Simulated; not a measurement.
## CH₆N₂OS, SMILES NC(N)(O)S: a ladder of methods at one geometry, step by step

Computed with an electronic-structure code through its Python package.

The cells in order, each with its output:

```python
from pathlib import Path

import dft as az
from ase import Atoms
import numpy as np
```

```python
atoms = Atoms(["N", "C", "N", "O", "S", "H", "H", "H", "H", "H", "H"], positions=[
    (-1.0046, 0.5982, 0.3077),
    (0.1446, 0.1165, -0.2251),
    (0.5716, -0.7516, 0.7733),
    (1.1397, 1.1559, -0.3423),
    (-0.1254, -0.7485, -1.7585),
    (-0.7867, 1.1346, 1.1518),
    (-1.2842, 1.3944, -0.3389),
    (-0.1711, -1.2937, 1.0297),
    (1.2408, -1.3892, 0.3709),
    (1.6766, 0.9413, 0.4122),
    (-1.336, -1.2148, -1.3603),
])
system = az.Crystal.molecule_from_ase(atoms)
```

```python
setup = system.calculation().basis(gaussian="cc-pVDZ")

print("functional    E (Ha)        dipole (D)   HOMO (eV)  LUMO (eV)")
for name in ["hf", "b3lyp", "hse06", "pbe", "cam_b3lyp", "r2scan"]:
    rep = setup.functional(name).forces().orbitals().run(threads=1, runs_dir="runs").report
    lines = Path(rep["orbitals_path"]).read_text().splitlines()
    field_of = lambda key: [line.split("=")[1].strip() for line in lines if line.startswith(key)]
    orbitals = [(27.211386 * float(e), s, float(n)) for e, s, n in zip(field_of("Ene="), field_of("Spin="), field_of("Occup="))]
    homo = max(e for e, _, n in orbitals if n > 0.5)
    lumo = min(e for e, _, n in orbitals if n < 0.5)
    dipole = 4.803205 * np.linalg.norm(rep["charge_distribution"]["dipole_moment_e_ang"])
    print(f"{name:10s} {rep['free_energy_ev'] / 27.211386246:14.6f} {dipole:9.3f} {homo:11.3f} {lumo:10.3f}")
```

    functional    E (Ha)        dipole (D)   HOMO (eV)  LUMO (eV)
    hf            -622.634855     2.004      -9.783      4.236
    b3lyp         -624.627483     1.897      -6.327      0.498
    hse06         -624.214428     1.968      -6.207      0.366
    pbe           -624.180400     1.926      -5.210     -0.204
    cam_b3lyp     -624.527493     1.910      -7.963      1.855
    r2scan        -624.473355     2.022      -5.555      0.078

Reading the output:
- Total energies depend on the basis set; only differences at equal settings carry meaning.
- The geometry is a force-field or estimated start, not a minimum of this method, and the basis set is short of its limit. A lower total doesn't mark the better method: functionals have no common bound, and MP2 and coupled cluster aren't variational.
- b3lyp holds the VWN-RPA fit, as in Gaussian; the form of ORCA and Turbomole is b3lyp5.
- Levels such as HOMO and LUMO are orbital energies: with these approximate functionals they aren't the ionisation energy and electron affinity, and their gap isn't the fundamental gap.
- For Al to Cl the sets with a tight d function, cc-pV(X+d)Z, are usual.
- hse06 follows the composition of plane-wave codes, whose totals differ by tens of mHa, up to about 0.1 Ha, from the form usual in Gaussian-basis programs (wpbeh).
- It ran for 34 s on 1 thread of Arm Neoverse V1, on a shared host, peak memory 0.32 GiB.
